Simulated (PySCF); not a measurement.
## Complexes of dimethyl ether

Gas-phase complexes of dimethyl ether, each in one structure from a short search with a few starts, optimised by PBE0-D3(BJ)/def2-SVPD; other ways of binding may lie lower. Energies in kcal/mol, wB97M-D3(BJ)/def2-SVPD, counterpoise-corrected (PySCF): interaction is complex less parts frozen as they stand in it, binding adds what it costs to deform them. Contacts are written partner···dimethyl ether; electrostatic, Pauli and orbital are terms of the uncorrected same energy, whose rest is dispersion or correlation.

1 other partner is left out, for which the search missed the form known or expected to bind best.

No frequency run checks that these structures are minima.

Q: Order these partners of dimethyl ether by binding energy, strongest first: formic acid, carbon dioxide, PH2F, sulfur difluoride, sulfur dioxide, chlorine, fluoromethane.

A: formic acid (-10.5), sulfur difluoride (-7.4), sulfur dioxide (-7.1), chlorine (-4.2), carbon dioxide (-3.9), PH2F (-3.1), fluoromethane (-2.1).
| partner | contact | distance (Å) | binding | interaction | electrostatic | Pauli | orbital |
| --- | --- | --- | --- | --- | --- | --- | --- |
| formic acid | H···O | 1.65 | -10.5 | -11.4 | -20.7 | 22.6 | -12.2 |
| sulfur difluoride | S···O | 2.41 | -7.4 | -7.8 | -20.5 | 26.3 | -13.1 |
| sulfur dioxide | S···O | 2.48 | -7.1 | -7.3 | -19.9 | 26.7 | -13.3 |
| chlorine | Cl···O | 2.47 | -4.2 | -4.4 | -13.0 | 18.1 | -9.6 |
| carbon dioxide | C···O | 2.67 | -3.9 | -4.1 | -6.4 | 5.3 | -2.2 |
| PH2F | P···O | 2.93 | -3.1 | -3.1 | -5.8 | 6.4 | -3.2 |
| fluoromethane | H···O | 2.33 | -2.1 | -2.0 | -2.8 | 2.7 | -1.8 |

Time and hardware: 7 timed runs behind this (inputs of 11 to 14 atoms) needed 22 s to 2 min of wall time each (median 47 s), on one thread of various AMD EPYC, Arm Neoverse and Intel Xeon processors. The hosts were shared with other jobs.
